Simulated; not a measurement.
This geometry of C$_{2}$HNO$_{2}$ (6 atoms, charge 0, multiplicity 1) is a first-order saddle point.

The calculation used an electronic-structure code, RKS PBE0-D4/def2-SVP.

```xyz
6
Properties=species:S:1:pos:R:3
N 1.291 -1.959 0.670
C 0.754 -0.925 0.775
O 0.174 0.191 0.868
C -0.760 0.939 -0.792
O -0.262 1.040 -1.798
H -1.155 0.650 0.230
```

Problem. Which two structures does it join? (They come from a converged band through this point; their orientation in space is the band's.)

Solution. Bonds broken: O3–C4, C4–H6. Bonds formed: O3–H6. C2HNO2 becomes CHNO + CO.

First end point:

```xyz
6
Properties=species:S:1:pos:R:3
N 1.553 -1.777 0.447
C 0.733 -0.965 0.544
O -0.193 -0.075 0.729
C -0.575 0.718 -0.350
O -0.112 0.635 -1.430
H -1.364 1.400 0.014
```

Last end point:

```xyz
6
Properties=species:S:1:pos:R:3
N 1.490 -1.843 0.798
C 0.660 -1.060 1.012
O -0.260 -0.206 1.287
C -0.648 1.140 -1.300
O -0.721 1.596 -2.324
H -0.477 0.310 0.480
```

Problem. How far does it lie above each of them?

Solution. 2.19 eV above the first and 1.87 eV above the second. This is the barrier of this one path; another mechanism may lie lower. The orbitals stay closed-shell, which can raise the energy where a bond breaks towards radicals; this wasn't checked here.

Run time: 2.5 min on 1 CPU thread of a shared host.
